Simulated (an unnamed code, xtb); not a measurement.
**C2H2F4: which of two isomers lies lower**

Structure I: `FCC(F)(F)F`, a singlet. Structure II: `FC(F)C(F)F`, a singlet. Both are isolated molecules in the gas phase, relaxed with r2SCAN-D4/def2-SVP; the shapes shown needn't be the lowest conformers.

I (Å):

```xyz
8

C     0.5701    0.5453   -0.0714
C    -0.1060   -0.2324    1.0365
F     0.3886   -0.0366   -1.2623
F     1.8908    0.6027    0.1722
F    -1.4486   -0.2922    0.7908
F     0.1036    1.7967   -0.1493
H     0.3235   -1.2476    1.0653
H     0.0857    0.2810    1.9933
```

II (Å):

```yaml
atoms:
  - { symbol: C, position_ang: [0.8379, 2.2146, -3.1907] }
  - { symbol: C, position_ang: [0.9942, 0.9404, -2.3766] }
  - { symbol: F, position_ang: [-0.4691, 2.5586, -3.2032] }
  - { symbol: F, position_ang: [1.2344, 1.9655, -4.4586] }
  - { symbol: F, position_ang: [0.5989, 1.1900, -1.1083] }
  - { symbol: F, position_ang: [2.3010, 0.5955, -2.3651] }
  - { symbol: H, position_ang: [1.4377, 3.0413, -2.7673] }
  - { symbol: H, position_ang: [0.3934, 0.1140, -2.7993] }
```

Q: Which of the two would you expect CCSD(T)/def2-SVP + ΔMP2/def2-TZVPP electronic energies to favour?

A: Structure I; the calculation gives E(II) − E(I) = +24.8 kJ/mol.

How the difference moves with the method:

```
                             level            geometry  E(II) − E(I) (kJ/mol)  departure from the last row (kJ/mol)  job, with rough time for the two
                          GFN2-xTB            GFN2-xTB                   +19.2                                  −5.6                      optimisation
                         HF/STO-3G            GFN2-xTB                   +34.2                                  +9.5              single point, 0.64 s
      r2SCAN-D4/def2-SVP//GFN2-xTB            GFN2-xTB                   +30.9                                  +6.2               single point, 8.4 s
                r2SCAN-D4/def2-SVP  r2SCAN-D4/def2-SVP                   +31.1                                  +6.3                optimisation, 58 s
                       HF/def2-SVP  r2SCAN-D4/def2-SVP                   +27.2                                  +2.5           part of the CCSD(T) run
                      MP2/def2-SVP  r2SCAN-D4/def2-SVP                   +31.6                                  +6.9           part of the CCSD(T) run
                  CCSD(T)/def2-SVP  r2SCAN-D4/def2-SVP                   +29.9                                  +5.1                      single point
CCSD(T)/def2-SVP + ΔMP2/def2-TZVPP  r2SCAN-D4/def2-SVP                   +24.8                                                      single point, 88 s
```

As drawn, both hold the same kinds of bond in the same numbers.

None of the levels shown reverses the order. The largest departure from CCSD(T)/def2-SVP + ΔMP2/def2-TZVPP is that of HF/STO-3G, 9.5 kJ/mol. The last row adds to CCSD(T) the change of the MP2 difference between the two basis sets, here −5.1 kJ/mol.

With harmonic frequencies from r2SCAN-D4/def2-SVP (ideal gas, rigid rotor, one conformer each, 298.15 K, 1 atm): on the last row, ΔE + ΔZPE = +25.9, ΔH = +26.1, ΔG = +26.9 kJ/mol.

The correlated steps freeze 6 core orbitals. Codes used: unnamed code, xtb 6.7.1; the last row on 1 thread of Arm Neoverse N1 on a shared host.

Wall times with 8 atoms in the input: unnamed code (12 runs), 0.32 s to 4.2 min each. They ran on one thread of Arm Neoverse N1. The times give a sense of scale. The machines were shared, so the times are rough. The unnamed code was a development build.
